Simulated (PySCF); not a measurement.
# MP2/6-311+G(d,p) run of C2H4Cl2 (1,2-dichloroethane)

Aim: the vertical ionisation energy of C2H4Cl2 (1,2-dichloroethane) at MP2/6-311+G**, from 2 runs. Input form: a Python script.

Program for the calculation: PySCF 2.14.0.

**1. Starting point**

C2H4Cl2: 8 atoms, total charge 0, spin state singlet. As SMILES, `ClCCCl`. The coordinates come from a PBE0-D4/def2-TZVP relaxation. This is one conformer, not always the lowest.

Bond lengths: Cl1–C2 1.776 Å, C2–C3 1.504 Å, C3–Cl4 1.776 Å, C2–H5 1.091 Å, C2–H6 1.089 Å, C3–H7 1.091 Å, C3–H8 1.089 Å. Some angles: Cl1–C2–C3 112.5°, C2–C3–Cl4 112.5°, Cl1–C2–H5 107.0°, Cl1–C2–H6 107.4°, C3–C2–H5 109.3°, C3–C2–H6 111.2°, C2–C3–H7 109.3°, C2–C3–H8 111.2°, Cl4–C3–H7 107.0°, Cl4–C3–H8 107.4°.

**2. A single-point energy at MP2/6-311+G(d,p)**

File calc.py:

```python
# ClCCCl
from pyscf import gto, mp

system = gto.M(
    atom='''
Cl    -3.861712     0.277242    -0.886754
C     -0.874792     1.062196     0.427078
C      1.185992    -0.702147    -0.419973
Cl     0.817004    -3.800107     0.817099
H     -0.427399     2.977604    -0.192601
H     -1.077786     1.041428     2.475050
H      3.003757     0.003364     0.251523
H      1.234936    -0.859599    -2.471459
''',
    unit='bohr',
    basis='6-311+g**',
    max_memory=1860,
    verbose=4,
    charge=0,
)

mf = system.RHF()
mf.conv_tol = 1e-10
mf.kernel()
if not mf.converged:
    mf = mf.newton().run(mf.mo_coeff, mf.mo_occ)

pt = mp.MP2(mf, frozen=12).run()
energy = pt.e_tot
print('E(%s) = %.9f' % ('MP2', energy))
```

Started as:

```console
OMP_NUM_THREADS=1 python calc.py
```

The log of the run:

```text
PySCF version 2.14.0

[... 62 lines left out ...]
converged SCF energy = -997.101804707693
[... 1 line left out ...]
******** <class 'pyscf.mp.mp2.RMP2'> ********
nocc = 13, nmo = 116
frozen orbitals 12
E(RMP2) = -997.681552042456  E_corr = -0.579747334763708
E(SCS-RMP2) = -997.672788184419  E_corr = -0.570983476726655
E_corr(same-spin) = -0.143899990372841
E_corr(oppo-spin) = -0.435847344390867
E(MP2) = -997.681552042
```

Run time: 7.2 s. Hardware: 1 thread of Arm Neoverse V1, shared host; peak memory 0.47 GiB.

**3. The doublet cation**

File run.py:

```python
from pyscf import gto, mp

mol = gto.M(
    atom='''
Cl    -2.043530     0.146710    -0.469250
C     -0.462920     0.562090     0.226000
C      0.627600    -0.371560    -0.222240
Cl     0.432340    -2.010930     0.432390
H     -0.226170     1.575680    -0.101920
H     -0.570340     0.551100     1.309740
H      1.589520     0.001780     0.133100
H      0.653500    -0.454880    -1.307840
''',
    max_memory=1860,
    spin=1,
    charge=1,
    verbose=3,
    basis='6-311+g**',
)

hf = mol.UHF()
hf.conv_tol = 1e-10
hf.kernel()
if not hf.converged:
    hf = hf.newton().run(hf.mo_coeff, hf.mo_occ)

pt = mp.MP2(hf, frozen=12).run()
e_final = pt.e_tot
print('Final energy', e_final)
```

Started as:

```console
OMP_NUM_THREADS=1 python run.py
```

The log of the run:

```text
converged SCF energy = -996.692715900831  <S^2> = 0.76631201  2S+1 = 2.016246
E(UMP2) = -997.278883718331  E_corr = -0.586167817499907
E(SCS-UMP2) = -997.266465157636  E_corr = -0.573749256805142
Final energy -997.2788837183306
```

It took 17 s on 1 thread of Arm Neoverse V1, shared host; peak memory 0.49 GiB.

**4. Results**

At MP2/6-311+G**, 12 core orbitals frozen:

| quantity | value |
| --- | --- |
| singlet C2H4Cl2: total energy | -997.68155 Eh |
| singlet C2H4Cl2: dipole moment (Hartree–Fock density) | 3.11 D |
| singlet C2H4Cl2: HOMO energy (Hartree–Fock orbitals) | -11.89 eV |
| singlet C2H4Cl2: LUMO energy (Hartree–Fock orbitals) | 1.70 eV |
| singlet C2H4Cl2: HOMO–LUMO gap (Hartree–Fock orbitals) | 13.59 eV |
| singlet C2H4Cl2: correlation energy (12 core orbitals frozen) | -579.7 mEh |
| doublet cation: total energy | -997.27888 Eh |
| doublet cation: HOMO energy (Hartree–Fock orbitals) (highest over α and β) | -15.30 eV |
| doublet cation: LUMO energy (Hartree–Fock orbitals) (lowest over α and β) | -10.35 eV |
| doublet cation: correlation energy (12 core orbitals frozen) | -586.2 mEh |
| doublet cation: ⟨S²⟩ of the reference determinant | 0.766 |
| vertical ionisation energy (to the doublet cation) | 10.957 eV |

The vertical ionisation energy comes to 10.96 eV (1057 kJ/mol).
